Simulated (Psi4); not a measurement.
# BNH3O (SMILES N[B]O) in Psi4

Wanted: a single-point energy of BNH3O.

Program for the calculation: Psi4 1.11.

**1. The structure to begin with**

The species is BNH3O (6 atoms), meant as a doublet with charge 0. SMILES: `N[B]O`. Geometry: relaxed at PBE0-D4/def2-TZVP. This is one conformer, not always the lowest.

Bond lengths: N1–B2 1.390 Å, B2–O3 1.359 Å, N1–H4 1.002 Å, N1–H5 1.010 Å, O3–H6 0.958 Å. Angles: N1–B2–O3 122.6°, B2–N1–H4 122.8°, B2–N1–H5 122.6°, B2–O3–H6 113.3°, H4–N1–H5 114.6°.

**2. The run**

File bh3no.xyz:

```xyz
6
BH3NO
N     -0.781300     0.184600    -0.560400
B      0.032600    -0.490400     0.341500
O      1.270200    -0.047100     0.684600
H     -1.694900    -0.139800    -0.815500
H     -0.498900     1.042700    -1.012000
H      1.714300    -0.614000     1.315700
```

File run.py:

```python
import psi4

psi4.set_memory(1600000000)
psi4.set_num_threads(1)
psi4.set_output_file('output.dat', False)

with open('bh3no.xyz') as f:
    atoms = ''.join(f.readlines()[2:])
molecule = psi4.geometry('0 2\n' + atoms + 'no_reorient\nno_com')

psi4.set_options({
    'reference': 'uhf',
    'freeze_core': True,
    'scf_initial_accelerator': 'none',
    'orbital_optimizer_package': 'ooo',
    'qc_module': 'detci',
})

E = psi4.energy("mp2/cc-pv[dt]z")
print(f'total energy {E:.8f} hartree = {E * 27.211386:.5f} eV')
```

Command:

```bash
python run.py
```

output.dat:

```text
Psi4 1.11 release

DETCI is ill-advised for method MP2 as it is available inefficiently as a byproduct of a CISD computation.
```

On the terminal:

```text
Traceback (most recent call last):
psi4.driver.p4util.exceptions.ManagedMethodError: Method=mp2 is not available for target derivative level (dertype=0) under conditions MP2_TYPE=DF, REFERENCE=UHF, FREEZE_CORE=1, QC_MODULE=DETCI. See

During handling of the above exception, another exception occurred:

Traceback (most recent call last):
psi4.driver.p4util.exceptions.ManagedMethodError: Method=mp2 is not available for target derivative level (dertype=0) under conditions MP2_TYPE=DF, REFERENCE=UHF, FREEZE_CORE=1, QC_MODULE=DETCI. See

During handling of the above exception, another exception occurred:

Traceback (most recent call last):
  File "run.py", line 19, in <module>
    E = psi4.energy("mp2/cc-pv[dt]z")
psi4.driver.p4util.exceptions.MissingMethodError: Method=mp2 is not available for any derivative level under conditions MP2_TYPE=DF, REFERENCE=UHF, FREEZE_CORE=1, QC_MODULE=DETCI. See Or did you mean? ep2 omp2 mp2.5 mp3 omp3 remp2 cc2 mp4 ci2 mp5 mp6 mp7 mp8 mp9 mp10 mp11 mp12 mp13 mp14 mp15 mp16 mp17 mp18 mp19 mp20 mp21 mp22 mp23 mp24 mp25 mp26 mp27 mp28 mp29 mp30 mp31 mp32 mp33 mp34 mp35 mp36 mp37 mp38 mp39 mp40 mp41 mp42 mp43 mp44 mp45 mp46 mp47 mp48 mp49 mp50 mp51 mp52 mp53 mp54 mp55 mp56 mp57 mp58 mp59 mp60 mp61 mp62 mp63 mp64 mp65 mp66 mp67 mp68 mp69 mp70 mp71 mp72 mp73 mp74 mp75 mp76 mp77 mp78 mp79 mp80 mp81 mp82 mp83 mp84 mp85 mp86 mp87 mp88 mp89 mp90 mp91 mp92 mp93 mp94 mp95 mp96 mp97 mp98 kt2 th2 n12 ms0 ms1 ms2 mvs ms2h m05 m06 m11 mp2-d mp2d g2
```

It took 1.7 s on 1 thread of Intel Xeon Platinum 8175M at 2.50GHz (Skylake/Cascade Lake), shared host; peak memory 0.13 GiB.

**3. Diagnosis**

The input was rejected.

The telling line is `psi4.driver.p4util.exceptions.ManagedMethodError: Method=mp2 is not available for target derivative level`. 
